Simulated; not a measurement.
The same path of C$_{3}$H$_{5}$FO (10 atoms, charge 0, multiplicity 1) was run twice with different band settings. Lost on the way: C4–H9. Made: O5–H9.

The calculation used RKS PBE-D4/6-31G*.

Relaxed end points:

```xyz
10
Properties=species:S:1:pos:R:3
C 0.981 -0.325 0.710
C -0.210 -0.614 -0.142
F -0.452 -1.955 -0.287
C -1.046 0.239 -0.765
O -0.993 1.611 -0.761
H 1.898 -0.766 0.277
H 1.157 0.759 0.827
H 0.857 -0.752 1.722
H -1.883 -0.136 -1.360
H -0.226 1.888 -0.218
```

```xyz
10
Properties=species:S:1:pos:R:3
C 1.056 -0.408 0.635
C -0.240 -0.880 0.062
F -0.431 -2.232 0.263
C -1.280 -0.322 -0.607
O -0.718 1.482 -0.711
H 1.899 -0.959 0.178
H 1.202 0.668 0.465
H 1.089 -0.605 1.722
H -0.911 1.456 -1.675
H -1.583 1.749 -0.328
```

Common settings: movable images 5; climbing image yes; spring 5.0 eV/Å²; optimiser quadratic models (default); start path through a guess of the saddle point; iteration limit 60; end points relaxed.

| run | force threshold |
| --- | --- |
| 1 | 0.05 eV/Å |
| 2 | 0.5 eV/Å |

What does each run give, and how far can it be trusted?

Run 1: converged after 23 iterations, highest image 3.669 eV above the first end. The profile has 2 maxima (images 1, 5) with wells between them (image 2): this band takes more than one step, which may be the mechanism or a detour left from its start path. Neighbouring images differ by up to 1.9 eV, so the band resolves the path poorly. A vibrational analysis at the climbing image gives one clearly imaginary mode, 679i cm⁻¹: a first-order saddle point.
Run 2: converged after 9 iterations, highest image 3.605 eV above the first end. The threshold of 0.5 eV/Å is loose, so the images may lie well off the minimum-energy path. Neighbouring images differ by up to 2.5 eV, so the band resolves the path poorly. The order of the stationary point at the top wasn't checked.
The orbitals stay closed-shell, which can raise the energy where a bond breaks towards radicals; this wasn't checked here.

Wall time of the runs: PBE-D4/6-31G* relaxation (2 runs, 10 atoms), 5.5 to 17 s each; PBE-D4/6-31G* vibrational analysis, 28 s; PBE-D4/6-31G* path search (2 runs, 10 atoms), 35 to 78 s each. They ran on 2 threads of Intel Xeon 6975P-C (Granite Rapids). Launch command: `dft run input.yaml --threads 2 --pin off --max-ram 3072MiB --backend cpu --events-out ev --progress --plain --runs-dir out`. The times give a sense of scale, and aren't a controlled comparison. The hosts were shared with other jobs. The program was a development build.
